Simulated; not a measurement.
in.yaml

```yaml
crystal:
  periodic: [false, false, false]
  atoms:
    - {symbol: N, position_ang: [0.080333, -0.080417, 0.081053]}
    - {symbol: H, position_ang: [0.670676, 0.511885, 0.671267]}
    - {symbol: H, position_ang: [-0.512588, -0.668663, 0.672737]}
    - {symbol: H, position_ang: [-1.946313, 1.948345, -1.963774]}
    - {symbol: H, position_ang: [0.671894, -0.674070, -0.506578]}
basis:
  gaussian: {orbitals: 6-31G}
total_charge: 1
correlation: {method: sc_nevpt2, electrons: outside_noble_gas, active_space: {window: {electrons: 8, orbitals: 8}, shells: [{species: H, l: s, shell: 1}, {species: "N", l: s, shell: 2}, {species: "N", l: p, shell: 2}]}}
```

```sh
$ dft run in.yaml --threads 1 --pin off --events-out ev --progress --plain --max-ram 2393MiB
```

Problem. Roughly how long does this take on 1 thread of Arm Neoverse V2, shared host, and how much host memory?

Solution. 1.8 s wall and 0.19 GiB.

```
389 factors; integrals over basis functions are off by at most 1.2e-7 eV
mean field evaluation 1: about -1522.3731 eV, gradient 5.8e1 eV
mean field evaluation 2: about -1522.3704 eV, gradient 5.8e1 eV
mean field evaluation 4: about -1527.9033 eV, gradient 2.3e1 eV
mean field evaluation 8: about -1529.4245 eV, gradient 9.7e-1 eV
mean field -1529.42607402 eV, -56.2053715381 hartree, gradient 7.1e-6 eV, S^2 0.000000; 0 other end points of the search recorded, 0 dependent functions left out; unrestricted orbitals would lower it
reference -1529.42607402 eV, -56.2053715381 hartree; 5, 5 occupied and 12, 12 virtual orbitals, 389 factors
state -1534.90253627 eV, -56.4066278136 hartree
state -1534.90253627 eV, -56.4066278136 hartree; corrected -1535.59493164 eV, -56.4320728743 hartree
Total energy: -1535.59493164 eV, -56.4320728743 hartree
Checks for a lower state left out: starts, orbital_swaps
```

Natural occupations: 1.9844 1.9749 1.9749 1.1382 0.8618 0.0236 0.0236 0.0187.

For the same geometry and basis full CI lies 171.5 meV lower. By full CI's occupations no single determinant describes the state well.
